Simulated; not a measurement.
Structure optimisation: curium, dhcp

Method: DFT, PBEsol, plane waves (420 eV) with PAW, scalar-relativistic. The PAW files were generated under PBE, with cores re-solved for the functional.

k-point mesh 10×10×3, Fermi-Dirac smearing 0.05 eV, starting moments 7.00 ×4 μB. The volume is held at 106.0 % of the element's usual volume; shape and atoms relax.

Starting structure:

```yaml
crystal:
  lattice:
    - [3.55615, 0.00000, 0.00000]
    - [-1.77808, 3.07972, 0.00000]
    - [0.00000, 0.00000, 11.61439]
  atoms:
    - { symbol: Cm, position: [0.00000, 0.00000, 0.00000] }
    - { symbol: Cm, position: [0.00000, 0.00000, 0.50000] }
    - { symbol: Cm, position: [0.33333, 0.66667, 0.25000] }
    - { symbol: Cm, position: [0.66667, 0.33333, 0.75000] }
```

What cell and pressure does it end with?

P6_3/mmc (spin ignored) with a = 3.568 Å, c = 11.536 Å (c/a = 3.233), at -4.3 GPa.

How much energy does the relaxation gain?

0.4 meV per atom.

Path of the relaxation (the plane waves are chosen anew near the end, which can shift the energy a little):

| step | E − E(final) (meV/atom) | V (Å³/atom) | P (GPa) | max force (eV/Å) |
| --- | --- | --- | --- | --- |
| 0 | 0.41 | 31.800 | -4.33 | 0.000 |
| 1 | 0.01 | 31.800 | -4.33 | 0.000 |
| 2 | 0.00 | 31.800 | -4.33 | 0.000 |
| 3 | 0.00 | 31.800 | -4.33 | 0.000 |

Which magnetic state does it end in?

ferromagnetic, net 7.00 μB per atom; moments 6.83 ×2, 6.82 ×2 μB.

With an open f shell the SCF can settle in more than one state.

The PBEsol relaxation behind this (4 atoms in its input) took 46 s of wall time on 4 threads (processor not recorded). The program was a development build.
